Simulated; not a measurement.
**Nudged elastic band run: C$_{4}$H$_{6}$O$_{2}$**

The input (input.yaml):

```yaml
crystal:
  periodic: [false, false, false]
  atoms:
    - { symbol: C, position_ang: [0.125673, -0.894273, 1.096736] }
    - { symbol: C, position_ang: [-0.013077, 0.157939, 0.039216] }
    - { symbol: C, position_ang: [1.249691, 0.769523, -0.482861] }
    - { symbol: O, position_ang: [2.345975, 0.319979, -0.289121] }
    - { symbol: C, position_ang: [-1.169118, 0.205733, -0.876812] }
    - { symbol: O, position_ang: [-1.055612, 1.113146, 0.181864] }
    - { symbol: H, position_ang: [0.767398, -1.709856, 0.734301] }
    - { symbol: H, position_ang: [-0.857802, -1.297461, 1.373424] }
    - { symbol: H, position_ang: [0.601121, -0.47221, 1.994493] }
    - { symbol: H, position_ang: [1.077373, 1.703054, -1.079786] }
    - { symbol: H, position_ang: [-1.0629, 0.625925, -1.886517] }
    - { symbol: H, position_ang: [-1.931722, -0.576799, -0.770936] }
basis:
  gaussian: { orbitals: def2-SVP }
hamiltonian:
  xc: pbe0
  dispersion: d4
neb:
  order_check: false
  images: 5
  f_tol: 0.5
  max_iterations: 60
  final_atoms:
    - { symbol: C, position_ang: [0.148528, -0.81650042, 1.03710961] }
    - { symbol: C, position_ang: [-0.18911706, 0.27165915, 0.05374342] }
    - { symbol: C, position_ang: [0.83964597, 1.14013632, -0.55878302] }
    - { symbol: O, position_ang: [2.00210082, 0.55283404, -0.41341942] }
    - { symbol: C, position_ang: [-1.3776405, 0.14456854, -0.83395837] }
    - { symbol: O, position_ang: [-1.41408948, 0.95911989, 0.28761159] }
    - { symbol: H, position_ang: [0.87540628, -1.5191745, 0.60562345] }
    - { symbol: H, position_ang: [-0.75700713, -1.36450235, 1.33112584] }
    - { symbol: H, position_ang: [0.59744668, -0.38392679, 1.94400359] }
    - { symbol: H, position_ang: [2.67046956, 1.1084497, -0.83684953] }
    - { symbol: H, position_ang: [-1.39103685, 0.65714307, -1.80398994] }
    - { symbol: H, position_ang: [-1.9277063, -0.80510667, -0.77821623] }
  initial_path:
    images:
      - { positions_ang: [[0.125673, -0.894273, 1.096736], [-0.013077, 0.157939, 0.039216], [1.249691, 0.769523, -0.482861], [2.345975, 0.319979, -0.289121], [-1.169118, 0.205733, -0.876812], [-1.055612, 1.113146, 0.181864], [0.767398, -1.709856, 0.734301], [-0.857802, -1.297461, 1.373424], [0.601121, -0.47221, 1.994493], [1.077373, 1.703054, -1.079786], [-1.0629, 0.625925, -1.886517], [-1.931722, -0.576799, -0.770936]] }
      - { positions_ang: [[0.12208216, -0.89297243, 1.10773817], [-0.03972205, 0.17044113, 0.04637448], [1.18890512, 0.83617809, -0.45041912], [2.25650661, 0.36347124, -0.5275241], [-1.19897745, 0.16910278, -0.88768275], [-1.12804615, 1.08210153, 0.19544279], [0.75749102, -1.69046583, 0.74583045], [-0.85900857, -1.28755345, 1.3825204], [0.57352575, -0.4489868, 2.01741722], [1.41979554, 1.68939722, -0.92809048], [-1.09873755, 0.5915782, -1.87862632], [-1.91681442, -0.63759168, -0.78897974]] }
      - { positions_ang: [[0.11849131, -0.89167187, 1.11874034], [-0.0663671, 0.18294326, 0.05353295], [1.12811923, 0.90283318, -0.41797723], [2.16703822, 0.40696347, -0.76592719], [-1.22883689, 0.13247257, -0.89855351], [-1.20048031, 1.05105706, 0.20902157], [0.74758404, -1.67107566, 0.75735991], [-0.86021514, -1.27764589, 1.39161679], [0.54593051, -0.42576361, 2.04034145], [1.76221807, 1.67574044, -0.77639496], [-1.13457511, 0.55723141, -1.87073564], [-1.90190683, -0.69838435, -0.80702347]] }
      - { positions_ang: [[0.11490047, -0.8903713, 1.12974252], [-0.09301215, 0.19544539, 0.06069143], [1.06733335, 0.96948826, -0.38553535], [2.07756982, 0.45045571, -1.00433029], [-1.25869634, 0.09584235, -0.90942426], [-1.27291446, 1.02001259, 0.22260036], [0.73767706, -1.65168549, 0.76888936], [-0.86142171, -1.26773834, 1.40071319], [0.51833526, -0.40254041, 2.06326567], [2.10464061, 1.66208366, -0.62469944], [-1.17041266, 0.52288461, -1.86284497], [-1.88699925, -0.75917703, -0.82506721]] }
      - { positions_ang: [[0.12610965, -0.86574767, 1.09886488], [-0.12504712, 0.22084998, 0.05837543], [0.99143756, 1.02637095, -0.44328458], [2.05241349, 0.48458182, -0.80736], [-1.29834439, 0.11208441, -0.88426896], [-1.3199728, 0.99971502, 0.24427077], [0.7835868, -1.60751516, 0.71446739], [-0.82661685, -1.29999301, 1.3775174], [0.54470573, -0.39633587, 2.02351164], [2.29325026, 1.477539, -0.69541614], [-1.24395406, 0.56763743, -1.84322662], [-1.90056826, -0.77448691, -0.80945022]] }
      - { positions_ang: [[0.13731882, -0.84112405, 1.06798725], [-0.15708209, 0.24625457, 0.05605943], [0.91554176, 1.08325364, -0.5010338], [2.02725716, 0.51870793, -0.61038971], [-1.33799244, 0.12832648, -0.85911367], [-1.36703114, 0.97941746, 0.26594118], [0.82949654, -1.56334483, 0.66004542], [-0.79181199, -1.33224768, 1.35432162], [0.57107621, -0.39013133, 1.98375761], [2.48185991, 1.29299435, -0.76613284], [-1.31749546, 0.61239025, -1.82360828], [-1.91413728, -0.78979679, -0.79383322]] }
      - { positions_ang: [[0.148528, -0.81650042, 1.03710961], [-0.18911706, 0.27165915, 0.05374342], [0.83964597, 1.14013632, -0.55878302], [2.00210082, 0.55283404, -0.41341942], [-1.3776405, 0.14456854, -0.83395837], [-1.41408948, 0.95911989, 0.28761159], [0.87540628, -1.5191745, 0.60562345], [-0.75700713, -1.36450235, 1.33112584], [0.59744668, -0.38392679, 1.94400359], [2.67046956, 1.1084497, -0.83684953], [-1.39103685, 0.65714307, -1.80398994], [-1.9277063, -0.80510667, -0.77821623]] }
```

Command:

```bash
$ dft run input.yaml --threads 2 --pin off --max-ram 3072MiB --backend cpu --events-out ev --progress --plain --runs-dir out
```

Output, in part (warnings, iteration lines, the closing report on the highest movable image, with atoms numbered from 0):

```
NEB end point (image 0): max|allowed force component| = 1.054e-2 eV/Å (the criterion of neb.relax_end_points is 1.000e-1)
NEB end point (image 6): max|allowed force component| = 1.287e-2 eV/Å (the criterion of neb.relax_end_points is 1.000e-1)
NEB iter   1: max|band force component| = 6.689e0 eV/Å  barrier→ = 4.1368 eV  barrier← = 1.7980 eV  Δτ_max = 0.1644 Å  (199 SCF iters)
NEB iter   2: max|band force component| = 3.455e0 eV/Å  barrier→ = 3.5342 eV  barrier← = 1.1954 eV  Δτ_max = 0.2000 Å  (161 SCF iters)
NEB iter   3: max|band force component| = 3.065e0 eV/Å  barrier→ = 3.3440 eV  barrier← = 1.0052 eV  Δτ_max = 0.1934 Å  (170 SCF iters)
NEB iter   4: max|band force component| = 1.569e0 eV/Å  barrier→ = 3.2321 eV  barrier← = 0.8933 eV  Δτ_max = 0.1142 Å  (160 SCF iters)
NEB iter   5: max|band force component| = 6.438e-1 eV/Å  barrier→ = 3.1511 eV  barrier← = 0.8123 eV  Δτ_max = 0.1045 Å  (160 SCF iters)
NEB iter   6: max|band force component| = 1.938e0 eV/Å  barrier→ = 3.1636 eV  barrier← = 0.8248 eV  CI = image 4  Δτ_max = 0.1889 Å  (162 SCF iters)
NEB iter   7: max|band force component| = 1.047e0 eV/Å  barrier→ = 3.7348 eV  barrier← = 1.3961 eV  CI = image 4  Δτ_max = 0.0996 Å  (164 SCF iters)
NEB iter   8: max|band force component| = 8.288e-1 eV/Å  barrier→ = 3.7017 eV  barrier← = 1.3630 eV  CI = image 4  Δτ_max = 0.0995 Å  (163 SCF iters)
NEB iter   9: max|band force component| = 3.881e-1 eV/Å  barrier→ = 3.6987 eV  barrier← = 1.3599 eV  CI = image 4  Δτ_max = 0.0000 Å  (303 SCF iters)
Total energy: -8319.37671034 eV, -305.7314550291 hartree
Atom 0 at     0.130739    -0.837642     1.076550 Å, force    -0.004813     0.031729     0.020697 eV/Å
Atom 1 at    -0.144276     0.243003     0.070639 Å, force    -0.232030    -0.218515    -0.131517 eV/Å
Atom 2 at     1.005781     0.956320    -0.512659 Å, force    -0.190342     0.358945    -0.012695 eV/Å
Atom 3 at     2.164962     0.395924    -0.387842 Å, force     0.379733    -0.236111     0.093626 eV/Å
Atom 4 at    -1.300998     0.163711    -0.861899 Å, force     0.037631     0.023068     0.154702 eV/Å
Atom 5 at    -1.315700     1.020810     0.238579 Å, force     0.052069    -0.019128    -0.051807 eV/Å
Atom 6 at     0.890853    -1.528051     0.684029 Å, force     0.007090    -0.009708     0.025330 eV/Å
Atom 7 at    -0.786637    -1.394094     1.311669 Å, force     0.009881     0.001926    -0.019994 eV/Å
Atom 8 at     0.519166    -0.399489     2.007866 Å, force     0.009759    -0.007223     0.007585 eV/Å
Atom 9 at     2.080141     1.418810    -0.950250 Å, force    -0.051942     0.043725    -0.066989 eV/Å
Atom 10 at    -1.247867     0.647463    -1.844452 Å, force     0.010168     0.003246    -0.028733 eV/Å
Atom 11 at    -1.919163    -0.742065    -0.798227 Å, force    -0.027205     0.028044     0.009795 eV/Å
Dipole moment:    -0.044321    -0.301976    -0.157798 e Å
```

It converged. The threshold of 0.5 eV/Å is loose, so the images may lie well off the minimum-energy path. Neighbouring images differ by up to 1.7 eV, so the band resolves the path poorly. The order of the stationary point at the top wasn't checked. The orbitals stay closed-shell, which can raise the energy where a bond breaks towards radicals; this wasn't checked here.

Final band (atoms are numbered from 1 in the order of the input):

```tsv
image	path coordinate (Å)	energy (kJ/mol)	C3–H10 (Å)	O4–H10 (Å)
0	0.00	0.0	1.12	2.04
1	0.38	6.6	1.12	2.01
2	0.76	47.3	1.11	1.88
3	1.14	195.6	1.12	1.56
4	1.52	356.9	1.25	1.17
5	1.96	256.0	1.63	0.97
6	2.40	225.7	1.85	0.97
```

Run time: 2.2 min on 2 threads of Arm Neoverse V2, on a shared host, peak memory 0.26 GiB.
